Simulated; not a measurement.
A run for the program: R-CCSD(T)/def2-TZVPPD on PH3 (SMILES P) with ghost functions, monomers drawn apart or pushed together. Files ending in .json are basis or fitting sets from the Basis Set Exchange.

Input:
```yaml
crystal:
  periodic: [false, false, false]
  atoms:
    - {symbol: P, position_ang: [-0.45874162, 0.10216206, 0.23450807]}
    - {symbol: H, position_ang: [0.05374564, -1.06701179, -0.37814105]}
    - {symbol: H, position_ang: [-1.74795091, -0.02484158, -0.33713216]}
    - {symbol: H, position_ang: [0.02511990, 0.97796109, -0.76738349]}
basis:
  gaussian:
    orbitals: def2-TZVPPD.json
    ghost_atoms:
      - {symbol: I, position_ang: [0.21790778, 1.07137425, 5.34345572]}
      - {symbol: H, position_ang: [0.00805076, 0.77100983, 3.75442310]}
magnetization: {spin_polarized: false}
correlation: {method: ccsd_t, electrons: outside_noble_gas}
scf: {lower_state_search: off}
```

Question: Give the final energy of this run.

Answer: -342.6907 hartree (reference determinant -342.4844, T1 diagnostic 0.013).

Question: How many basis functions does it have, and what does it roughly cost on one machine?

Answer: 175 functions; very roughly 17 core-seconds.
